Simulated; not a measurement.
System: pyrite FeS2. Method: r²SCAN (PAW).

Run with plane-wave cutoff 600 eV, 6×6×6 k mesh, no spin polarisation, scalar-relativistic PAW data made under PBE.

Computed at the level's own relaxed cell.

Hill averages of the elastic tensor: K = 155.3 GPa, G = 144.9 GPa. Volume 13.143 Å³/atom, mean atomic mass 39.992 u.

Question: Work out the density, the sound velocities of a polycrystal and the elastic Debye temperature at this level.

Answer: ρ = 1.66054 × 39.992/13.143 = 5.053 g/cm³. v_l = √[(K + 4G/3)/ρ] = 8.305 km/s and v_t = √(G/ρ) = 5.355 km/s. The mean follows from 3/v_m³ = 1/v_l³ + 2/v_t³: v_m = 5.878 km/s. Θ_D = (ħ/k_B) v_m (6π²/V)^(1/3) = 76.38 K Å s/km × 5.878 × 1.6517 Å⁻¹ = 742 K, counting all atoms of the cell.
